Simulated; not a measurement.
With PBE in a plane-wave PAW code, BeCl2 in the orthorhombic phase (Ibam; Be on 4a, Cl on 8j) relaxes to a = 6.109 Å, b = 11.156 Å, c = 5.252 Å. Be has 4 nearest neighbours from 2.04 Å (tetrahedral); Cl has 2 nearest neighbours from 2.04 Å (bent). Its formation energy from the elements is -1.44 eV/atom, with no fitted shifts.

It is gapped at this level: 6.23 eV (indirect). Electrons at the band edge weigh 0.52 mₑ (isotropic).

Measured, for comparison: ΔH_f (eV/atom) -1.70 [room temperature; 298 K; as given in McBride, Gordon, Reno, NASA TM-4513 (1993)] against -1.44. The calculation is for a static lattice.

The first step of the workflow began from a Materials Project structure, measured or hypothetical; the Crystallography Open Database files this formula in space group No. 72, but the cells were not matched. Whether it is the stable phase at ambient conditions was not checked. Symmetry was held in the PBE relaxation; whether a distortion lowers the energy is not shown. The volume lies over 15 % above that of the usual cell of this phase: another minimum, or an error of the functional. A crystal of weakly bound chains computed without a dispersion correction: the cell and the soft elastic constants depend strongly on that. The references are the lowest solids computed at this level, not always the standard phases (solids in place of the gases).

Potentials: the later of the program's two PAW sets.
